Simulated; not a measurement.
Species: C2Cl3 (charge 0, doublet). SMILES: [C](Cl)=C(Cl)Cl
Structure (B3LYP-D3(BJ)/def2-TZVP minimum search):
```xyz
5

C      0.0087     0.2424     1.0148
C     -0.0009     0.3126    -0.2916
Cl     0.0124    -0.9384     2.1699
Cl    -0.0146    -1.0930    -1.3167
Cl    -0.0005     1.8355    -1.1084
```
Charge 0, spin multiplicity 2.

Wanted: atomisation energy, in kcal/mol. Set-up: atomisation electronic, to ground-state atoms; non-relativistic; spin-orbit terms left out; no dispersion term unless named; six Cartesian d functions in 6-31G* and its kin unless marked 5d; UHF or UKS for open shells. Ab initio and DFT rows: single points at B3LYP-D3(BJ) geometries. A UHF reference is markedly spin-contaminated in at least one set, which strains HF and MP2.

```json
[
 {"species": "Cl[C]=C(Cl)Cl", "coefficient": "-1", "E at HF/6-31G*, Eh": "-1454.07677", "E at wB97M-V/def2-TZVPD, Eh": "-1456.68038"},
 {"species": "C atom", "coefficient": "+2", "E at HF/6-31G*, Eh": "-37.68086", "E at wB97M-V/def2-TZVPD, Eh": "-37.84643"},
 {"species": "Cl atom", "coefficient": "+3", "E at HF/6-31G*, Eh": "-459.44796", "E at wB97M-V/def2-TZVPD, Eh": "-460.12609"}
]
```

 1 Eh = 627.5095 kcal/mol.

Compute it at each level from the table.


- HF/6-31G*: the sum of coefficient times E is 0.37117 Eh, or 232.91 kcal/mol. Result: 232.9 kcal/mol.
- wB97M-V/def2-TZVPD: the sum of coefficient times E is 0.60925 Eh, or 382.31 kcal/mol. Result: 382.3 kcal/mol.
